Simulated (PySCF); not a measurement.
How exact exchange moves a shielding

Molecule: `C(C)CNC`, C₄H₁₁N.

Geometry:
```csv
atom,x (Å),y (Å),z (Å)
C1,2.249,-0.933,0.016
C2,1.249,0.166,-0.305
C3,-0.176,-0.183,0.091
N4,-1.104,0.855,-0.284
C5,-2.473,0.579,0.061
H6,3.272,-0.640,-0.261
H7,2.011,-1.861,-0.528
H8,2.252,-1.173,1.091
H9,1.546,1.098,0.211
H10,1.260,0.399,-1.382
H11,-0.205,-0.425,1.180
H12,-0.477,-1.115,-0.424
H13,-0.809,1.741,0.120
H14,-2.830,-0.302,-0.499
H15,-2.649,0.368,1.140
H16,-3.116,1.426,-0.226
```

GIAO shieldings (ppm, equivalent atoms averaged) in PySCF on the PBE0-D3(BJ)/def2-SVP geometry, basis pcSseg-1, gas phase, non-relativistic:

| functional | exact exchange (%) | σ(C3) | σ(N4) |
| --- | --- | --- | --- |
| BLYP | 0 | 112.8 | 201.6 |
| BP86 | 0 | 119.2 | 210.4 |
| PBE | 0 | 119.2 | 209.1 |
| B3LYP | 20 | 119.5 | 210.8 |
| PBE0 | 25 | 126.9 | 219.3 |
| BHandHLYP | 50 | 127.6 | 221.0 |
| HF | 100 | 139.9 | 234.6 |

Question: Fit each shielding as a line in the percentage of exact exchange.

Answer: σ(C3) = 117.3 + 0.23 x (rms 2.7 ppm); σ(N4) = 207.6 + 0.28 x (rms 3.3 ppm). The functionals also differ in their semilocal parts, which the line can't hold; Hartree–Fock has no correlation at all.

Question: What does the line predict for mPW1PW91 (25 %), and what does the run give?

Answer: σ(C3): 123.0 predicted, 126.4 computed; σ(N4): 214.6 predicted, 218.4 computed ppm.

Wall time of the runs with 16 atoms in the input: HF/pcSseg-1 NMR shielding, 7.8 s; BHandHLYP/pcSseg-1 NMR shielding, 8.3 s; mPW1PW91/pcSseg-1 NMR shielding, 18 s; B3LYP/pcSseg-1 NMR shielding, 18 s; PBE0/pcSseg-1 NMR shielding, 20 s; BLYP/pcSseg-1 NMR shielding, 25 s; PBE/pcSseg-1 NMR shielding, 26 s. They ran on one thread (processor not recorded). Each time covers all that its run computed.
